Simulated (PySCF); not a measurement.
**AlH2F (SMILES [H][Al]([H])[F]) at CCSD(T)/STO-3G**

What is the vertical singlet–triplet gap of AlH2F at CCSD(T)/STO-3G? The job is set up through a Python script.

Program for the calculation: PySCF 2.14.0.

9 further runs of the same task are left out: 9 set aside as unsound or not needed.

### Step 1. Starting point

AlH2F: 4 atoms, total charge 0, spin state singlet. As SMILES, `[H][Al]([H])[F]`. The shape comes from GFN2-xTB, which is rough for such elements, and wasn't checked as a minimum.

Bond lengths: Al1–F4 1.642 Å, Al1–H2 1.528 Å, Al1–H3 1.528 Å. Angles: H2–Al1–F4 119.2°, H3–Al1–F4 119.2°, H2–Al1–H3 121.7°.

### Step 2. The energy at CCSD(T)/STO-3G

input.py reads:

```python
from pyscf import gto, cc

mol = gto.M(
    atom='Al 0.019600 0.032680 0.000940; H 1.546910 -0.017870 0.014080; H -0.738990 1.358820 -0.019420; F -0.827520 -1.373630 0.004400',
    max_memory=1860,
    charge=0,
    verbose=3,
    basis='sto-3g',
)

myscf = mol.RHF()
myscf.conv_tol = 1e-10
myscf.kernel()
if not myscf.converged:
    myscf = myscf.newton().run(myscf.mo_coeff, myscf.mo_occ)

mycc = cc.CCSD(myscf, frozen=6)
mycc.kernel()
e_t = mycc.ccsd_t()
e_tot = mycc.e_tot + e_t
print(f'total energy: {e_tot:.8f} hartree')
```

Command:

```sh
OMP_NUM_THREADS=1 python input.py
```

The log of the run:

```text
converged SCF energy = -338.234252255394
E(CCSD) = -338.2966216468379  E_corr = -0.06236939144382193
CCSD(T) correction = -0.00320878963241549
total energy: -338.29983044 hartree
```

It took 0.64 s on 1 thread of Arm Neoverse V2, shared host; peak memory 0.12 GiB.

### Step 3. The triplet at the same level

run.py reads:

```python
from pyscf import gto, scf, cc

molecule = gto.Mole()
molecule.atom = 'Al 0.019600 0.032680 0.000940; H 1.546910 -0.017870 0.014080; H -0.738990 1.358820 -0.019420; F -0.827520 -1.373630 0.004400'
molecule.spin = 2
molecule.max_memory = 1860
molecule.basis = 'sto-3g'
molecule.charge = 0
molecule.verbose = 3
molecule.build()

mf = scf.UHF(molecule)
mf.conv_tol = 1e-10
mf.kernel()
if not mf.converged:
    mf = mf.newton().run(mf.mo_coeff, mf.mo_occ)

mycc = cc.CCSD(mf, frozen=6)
mycc.kernel()
e_t = mycc.ccsd_t()
e_tot = mycc.e_tot + e_t
print('Final energy', e_tot)
```

Command:

```sh
OMP_NUM_THREADS=1 python run.py
```

The log of the run:

```text
WARN: HOMO 0.206206665020234 >= LUMO -0.33736708157998

WARN: HOMO 0.0183242063362841 >= LUMO -0.0299807391548274

WARN: HOMO 0.00782306160467061 >= LUMO -0.0092466263673866

SCF not converged.
SCF energy = -337.899631072884 after 50 cycles  <S^2> = 2.0490365  2S+1 = 3.0325148
converged SCF energy = -337.946116060063  <S^2> = 2.0169773  2S+1 = 3.0112969
E(UCCSD) = -338.0015219817245  E_corr = -0.05540592166189982
UCCSD(T) correction = -0.00166813413808358
Final energy -338.00319011586254
```

It took 0.86 s on 1 thread of Arm Neoverse V2, shared host; peak memory 0.12 GiB.

### Step 4. Summary of results

Level: CCSD(T)/STO-3G, 6 core orbitals frozen.

| quantity | value |
| --- | --- |
| singlet: total energy | -338.29983 Eh |
| singlet: dipole moment (Hartree–Fock density) | 0.72 D |
| singlet: HOMO energy (Hartree–Fock orbitals) | -8.93 eV |
| singlet: LUMO energy (Hartree–Fock orbitals) | 9.27 eV |
| singlet: HOMO–LUMO gap (Hartree–Fock orbitals) | 18.20 eV |
| singlet: correlation energy (6 core orbitals frozen) | -65.6 mEh |
| singlet: (T) correction | -3.21 mEh |
| singlet: T1 diagnostic | 0.017 |
| triplet: total energy | -338.00319 Eh |
| triplet: dipole moment (Hartree–Fock density) | 4.11 D |
| triplet: HOMO energy (Hartree–Fock orbitals) (highest over α and β) | 0.07 eV |
| triplet: LUMO energy (Hartree–Fock orbitals) (lowest over α and β) | 2.93 eV |
| triplet: correlation energy (6 core orbitals frozen) | -57.1 mEh |
| triplet: (T) correction | -1.67 mEh |
| triplet: ⟨S²⟩ of the reference determinant | 2.017 |
| triplet: T1 diagnostic | 0.059 |
| vertical energy of the triplet above the singlet | 8.072 eV |

What this shows: At this shape the triplet lies 8.07 eV (186 kcal/mol) above the singlet. In a minimal basis such a difference can be off by several eV, whatever the method. Mulliken charges (singlet) of the mean-field density run from -0.38 on F4 to +0.95 on Al1. The triples (singlet) make up 4.9 % of the correlation energy. The T1 diagnostic (triplet) of 0.059 is above the customary mark for such species, so a single reference may not serve. The triples (triplet) make up 2.9 % of the correlation energy.
